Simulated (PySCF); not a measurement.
Gas-phase reaction: 2 CH2Cl2 + C3H4 (propyne) = CCl4 + C4H8 (1-butene)

Energies from PySCF, thermal terms from the rigid-rotor harmonic-oscillator model, ideal gas at 1 bar. Table values come from the NASA 1993 polynomials. † marks an energy on the PBE0/def2-TZVP geometry and frequencies; other levels use their own. MP2 freezes the core. 6-31G* has spherical d functions here. All species are closed-shell singlets. B3LYP is the form with VWN-RPA correlation. MP2 isn't extrapolated to the basis-set limit.

```csv
level,"ΔH°(298 K), kJ"
table,-90.0
B3LYP/6-31G*,-70.9
HF/6-31G*,___
MP2/def2-TZVPP†,___
PBE0/def2-SVP†,-122.0
r2SCAN/def2-TZVP†,-99.5
ωB97X-V/def2-TZVP†,___
```

Q: Some entries are withheld; supply them.

A: 
- HF/6-31G*, ΔH°(298 K), kJ: -35.5
- MP2/def2-TZVPP†, ΔH°(298 K), kJ: -92.7
- ωB97X-V/def2-TZVP†, ΔH°(298 K), kJ: -98.8
